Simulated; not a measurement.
Input for the program: U-r2SCAN/cc-pVTZ on CH3 (SMILES [CH3]), 2S+1 = 2, a point of a bond scan (R = 0.971 Å).

Input:
```yaml
crystal:
  periodic: [false, false, false]
  atoms:
    - {symbol: C, position_ang: [-0.00000000, -0.00000000, -0.00000000]}
    - {symbol: H, position_ang: [0.96222765, -0.13102874, -0.00208651]}
    - {symbol: H, position_ang: [-0.66064567, -0.85310733, 0.00453146]}
    - {symbol: H, position_ang: [-0.40849616, 0.99869481, -0.00221313]}
basis:
  gaussian:
    orbitals: cc-pVTZ
hamiltonian:
  xc: {name: r2SCAN}
magnetization: {spin_polarized: true, initial_magnetization: 1}
```

The head of its log:

```
WARN dft: RAYON_NUM_THREADS=1 ignored (pool sized by the plan → 1); use --threads N
Functional definition: r2SCAN
integrals: 0.01 GiB planned
344 factors; their error is unknown
mean field: 0.16 GiB planned
mean field evaluation 1: about -1079.9714 eV, gradient 2.8e1 eV
mean field evaluation 2: about -1079.6901 eV, gradient 2.7e1 eV
```

**Question.** What total energy does the run end on?

**Answer.** -39.8186 hartree.
